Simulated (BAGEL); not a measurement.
# HF/3-21G (density fitting with cc-pvqz-jkfit) run of [BF2]+ (SMILES F[B+]F)

What is the vertical singlet–triplet gap of [BF2]+ at HF/3-21G (density fitting with cc-pvqz-jkfit)? 

The results are computed with BAGEL 1.2.2.

4 further runs of the same task are left out: 2 that didn't finish, 2 set aside as unsound or not needed.

**1. The system as given**

The species is [BF2]+ (3 atoms), meant as a singlet with charge +1. As SMILES, `F[B+]F`. The coordinates come from a PBE0-D4/def2-TZVP relaxation.

Bond lengths: F1–B2 1.226 Å, B2–F3 1.226 Å. Angles: F1–B2–F3 180.0°.

**2. The energy at HF/3-21G (density fitting with cc-pvqz-jkfit)**

Contents of input.json:

```json
{ "bagel": [

{
  "title": "molecule",
  "basis": "3-21g",
  "df_basis": "cc-pvqz-jkfit",
  "angstrom": "true",
  "geometry": [
    { "atom": "F", "xyz": [    0.329710,    1.140520,    0.307700 ] },
    { "atom": "B", "xyz": [    0.000000,    0.000000,    0.000000 ] },
    { "atom": "F", "xyz": [   -0.329720,   -1.140520,   -0.307700 ] }
  ]
},
{
  "title": "hf",
  "charge": 1
},
{
  "title": "print",
  "file": "orbitals.molden",
  "orbitals": "true"
}

]}
```

Run with:

```
$ BAGEL_NUM_THREADS=1 BAGEL input.json > input.out
```

What it wrote:

```text
* using 1 threads per process

  ===============================================================
  ===============================================================

  *** Geometry ***

  { "atom" : "F", "xyz" : [      0.623062,      2.155270,      0.581469 ] },
  { "atom" : "B", "xyz" : [      0.000000,      0.000000,      0.000000 ] },
  { "atom" : "F", "xyz" : [     -0.623080,     -2.155270,     -0.581469 ] },

  Number of auxiliary basis functions:      318

  Since a DF basis is specified, we compute 2- and 3-index integrals:
    o Being stored without compression. Storage requirement is 0.002 GB

  Number of basis functions:       27
  Number of electrons      :       23

    * METHOD: MOLECULE                             0.05

  *** RHF ***

  === Nuclear Repulsion ===
    56.3069692871

      * DIIS with orbital gradients will be used.

  === RHF iteration (3-21g) ===
      0       -221.96218676          0.04517000           0.01
      1       -222.05254004          0.02832138           0.01
      2       -222.08362011          0.00130951           0.01
      3       -222.08377683          0.00023767           0.01
      4       -222.08378389          0.00006582           0.01
      5       -222.08378443          0.00000598           0.01
      6       -222.08378444          0.00000050           0.01
      7       -222.08378444          0.00000010           0.01
      8       -222.08378444          0.00000003           0.01
      9       -222.08378444          0.00000000           0.01
    * SCF iteration converged.

    * Permanent dipole moment:
           (   -0.000014,    -0.000001,    -0.000000) a.u.

    * METHOD: HF                                   0.09

    * METHOD: PRINT                                0.00

  ===============================================================
```

Wall time 0.32 s (1 thread of Arm Neoverse V2, shared host).

**3. The triplet, same level**

Contents of input.json:

```json
{ "bagel": [

{
  "title": "molecule",
  "basis": "3-21g",
  "df_basis": "cc-pvqz-jkfit",
  "angstrom": "true",
  "geometry": [
    { "atom": "F", "xyz": [       0.329710,       1.140520,       0.307700 ] },
    { "atom": "B", "xyz": [       0.000000,       0.000000,       0.000000 ] },
    { "atom": "F", "xyz": [      -0.329720,      -1.140520,      -0.307700 ] }
  ]
},

{ "title": "uhf", "charge": 1, "nopen": 2 },

{ "title": "print", "file": "orbitals.molden", "orbitals": "true" }

]}
```

Run with:

```
$ BAGEL_NUM_THREADS=1 BAGEL input.json > input.out
```

What it wrote:

```text
* using 1 threads per process

  ===============================================================
  ===============================================================

  *** Geometry ***

  { "atom" : "F", "xyz" : [      0.623062,      2.155270,      0.581469 ] },
  { "atom" : "B", "xyz" : [      0.000000,      0.000000,      0.000000 ] },
  { "atom" : "F", "xyz" : [     -0.623080,     -2.155270,     -0.581469 ] },

  Number of auxiliary basis functions:      318

  Since a DF basis is specified, we compute 2- and 3-index integrals:
    o Being stored without compression. Storage requirement is 0.002 GB

  Number of basis functions:       27
  Number of electrons      :       23

    * METHOD: MOLECULE                             0.05

  *** Open-shell HF ***

  === Nuclear Repulsion ===
    56.3069692871

      * DIIS with orbital gradients will be used.

  === UHF iteration (3-21g) ===
      0       -221.56306619          0.04728873           0.01
      1       -221.62713741          0.02139322           0.01
      2       -221.63595813          0.01089973           0.01
      3       -221.63844974          0.00220578           0.01
      4       -221.63964610          0.00047520           0.01
      5       -221.63972546          0.00008862           0.01
      6       -221.63972877          0.00002564           0.01
      7       -221.63972906          0.00000584           0.01
      8       -221.63972907          0.00000460           0.01
      9       -221.63972907          0.00000346           0.01
     10       -221.63972907          0.00000417           0.01
     11       -221.63972907          0.00000192           0.01
     12       -221.63972907          0.00000065           0.01
     13       -221.63972907          0.00000062           0.01
     14       -221.63972907          0.00000062           0.01
     15       -221.63972907          0.00000060           0.01
     16       -221.63972907          0.00000032           0.01
     17       -221.63972907          0.00000015           0.01
     18       -221.63972907          0.00000004           0.01
     19       -221.63972907          0.00000001           0.01
     20       -221.63972907          0.00000001           0.01
    * SCF iteration converged.

    * S^2 (UHF) is 2.0923

    * Permanent dipole moment:
           (   -0.000082,    -0.000005,    -0.000004) a.u.

    * METHOD: UHF                                  0.26

    * METHOD: PRINT                                0.00

  ===============================================================
```

Wall time 0.48 s (1 thread of Arm Neoverse V2, shared host).

**4. Results**

At HF/3-21G (density fitting with cc-pvqz-jkfit):

| quantity | value |
| --- | --- |
| singlet: total energy | -222.08378 Eh |
| singlet: HOMO energy | -28.07 eV |
| singlet: LUMO energy | -4.46 eV |
| singlet: HOMO–LUMO gap | 23.61 eV |
| triplet: total energy | -221.63973 Eh |
| triplet: ⟨S²⟩ | 2.092 |
| vertical energy of the triplet above the singlet | 12.083 eV |

At this shape the triplet lies 12.08 eV (279 kcal/mol) above the singlet.
